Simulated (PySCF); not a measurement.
Species: butylamine, C4H11N.
Numbering: `[CH3:1][CH2:2][CH2:3][CH2:4][NH2:5]` (hydrogens: H6, H7, H8 on C1; H9, H10 on C2; H11, H12 on C3; H13, H14 on C4; H15, H16 on N5)

Structure used (PBE0-D3(BJ)/def2-SVP), in Å, numbered top down from 1:
```
atom  x, y, z in Å
C1     2.2592    0.0483    0.0617
C2     0.8220    0.0308    0.5561
C3    -0.1538   -0.5957   -0.4304
C4    -1.6060   -0.6130    0.0490
N5    -2.2314    0.6722    0.2866
H6     2.3512    0.6195   -0.8762
H7     2.6246   -0.9715   -0.1399
H8     2.9383    0.5055    0.7974
H9     0.4992    1.0635    0.7772
H10    0.7639   -0.5134    1.5161
H11    0.1632   -1.6308   -0.6518
H12   -0.0987   -0.0524   -1.3928
H13   -2.2177   -1.1623   -0.6869
H14   -1.6708   -1.2003    0.9823
H15   -1.7474    1.1813    1.0229
H16   -2.1775    1.2542   -0.5478
```

Linear response at CAM-B3LYP/def2-SVPD (PySCF, frozen core in the response, non-relativistic).

Static isotropic polarisability: 60.63 au (8.98 Å³), principal values 55.5, 58.1, 68.3 au.

**Question.** What is the polarisability at 1064 nm and at the sodium D line?

**Answer.** 61.03 au at 1064 nm (+0.7 %), 61.98 au at 589.3 nm (+2.2 %). The rise at 589.3 nm is 3.34 times that at 1064 nm; a pure ω² law gives 3.26. The lowest singlet lies at 194 nm, shorter than both wavelengths.

**Question.** What is the isotropic C6 coefficient between two such molecules, C6 = (3/π)∫α(iω)² dω?

**Answer.** 1644 au (Eh·bohr⁶) by a ten-point quadrature over imaginary frequencies, which is 982 eV·Å⁶ or 94.8 J·nm⁶/mol.

**Question.** Which effective excitation energy ω̄ makes London's formula C6 = (3/4)α²ω̄ exact here?

**Answer.** ω̄ = 4·C6/(3α²) = 0.596 Eh = 16.2 eV. A one-pole form α(ω) = α/(1 − ω²/ω̄²) fitted to the 1064 nm value gives 14.3 eV.

**Question.** How anisotropic is the static polarisability, by Δα² = ½[(α1 − α2)² + (α2 − α3)² + (α3 − α1)²]?

**Answer.** Δα = 11.8 au, or 0.19 of the isotropic value.

**Question.** What molar refraction at the D line follows from R = (4π/3)·N_A·α′, with α′ the polarisability volume?

**Answer.** α′ = 9.18 Å³ gives R = 23.17 cm³/mol, for isolated, non-vibrating species.

**Question.** How many electrons N does the Slater–Kirkwood formula C6 = (3/4)·√N·α^(3/2) need to give this C6?

**Answer.** N = (4·C6/3)²/α³ = 21.6; the species has 42 electrons in all.

**Question.** The lowest 6 singlets have (eV, f): 6.38, 0.029; 7.33, 0.025; 7.51, 0.019; 7.83, 0.010; 8.72, 0.006; 8.86, 0.003. What share of the static polarisability do they carry in the sum over states α = Σ f/ω²?

**Answer.** 1.34 au, 2.2 % of α; the largest term, 0.54 au, is that of the state at 6.38 eV. Their oscillator strengths add up to 0.09. Higher states carry the rest.

One conformer stands for the species.

Run time: the TDDFT CAM-B3LYP/def2-SVPD run behind this (16 atoms in its input) took 63 s on one thread (processor not recorded).
